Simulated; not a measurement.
C₃H₄F₂, SMILES `C/C(F)=C\F`. Total charge 0; spin multiplicity 1. Geometry: relaxed with PBE0-D4/def2-TZVP.

```xyz
9

C     0.115    0.908   -0.692
C     0.403   -0.274    0.143
F     1.704   -0.614    0.197
C    -0.445   -1.023    0.827
F    -1.757   -0.754    0.826
H     0.655    1.781   -0.313
H    -0.952    1.122   -0.688
H     0.440    0.735   -1.721
H    -0.164   -1.882    1.421
```

Task: What is the dipole moment at PBE/def2-TZVPP? (Estimate.)

Result: the program gave: 0.69 D, with components (-0.01, 0.56, -0.41) D in this frame, pointing from negative to positive charge.

Task: And with r2SCAN, B3LYP, ωB97M-V? (Best estimate.)

Result: the program gave: r2SCAN 0.73 D, B3LYP 0.70 D, ωB97M-V 0.70 D.

Task: Give the Mulliken charges with PBE, B3LYP, r2SCAN in def2-TZVPP. (Estimate.)

Result: the program gave:
```tsv
atom	PBE	B3LYP	r2SCAN
C1	-0.23	-0.22	-0.10
C2	0.14	0.17	0.16
F3	-0.17	-0.21	-0.21
C4	0.04	0.06	0.07
F5	-0.17	-0.21	-0.21
H6	0.10	0.10	0.07
H7	0.10	0.10	0.07
H8	0.10	0.10	0.07
H9	0.09	0.11	0.11
```

B3LYP here is the variant with VWN-RPA as its local correlation; programs differ in this.

Wall times of runs on this molecule (9 atoms): PBE0-D4/def2-TZVPP single point, 2.6 s on 2 threads; wB97M-V/def2-TZVPP single point, 8.5 s on 2 threads; PBE0-D4/def2-TZVP relaxation, 12 s on one NVIDIA H100 GPU, with 2 threads. The processor was AMD EPYC 7R13. The hosts and some GPUs were shared, and the program was a development build.
